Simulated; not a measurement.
System: vinyl chloride, C₂H₃Cl, net charge 0, singlet state. SMILES: C=CCl
Geometry: optimised at B3LYP-D3(BJ)/def2-TZVP.

Wanted: vertical triplet-singlet gap, E(triplet) - E(singlet), in eV. Terms: spin-orbit terms left out; non-relativistic; each state is the SCF solution reached for its charge and spin; 6-31G* and kin with 6d, 5d where marked; no dispersion term unless named; open shells spin-unrestricted. Ab initio and DFT rows: single points at B3LYP-D3(BJ) geometries. Levels can end on unlike triplets.

```tsv
species	coefficient	E at HF/6-31G*, Eh	E at PBE0/def2-TZVPD, Eh
charge 0, triplet	+1	-536.80800	-537.83139
charge 0, singlet	-1	-536.93343	-537.98262
```

 1 Eh = 27.2114 eV.

Problem. Work the quantity out at each level.

Solution. 
- HF/6-31G*: the sum of coefficient times E is 0.12543 Eh, or 3.413 eV. Result: 3.41 eV.
- PBE0/def2-TZVPD: the sum of coefficient times E is 0.15123 Eh, or 4.115 eV. Result: 4.12 eV.
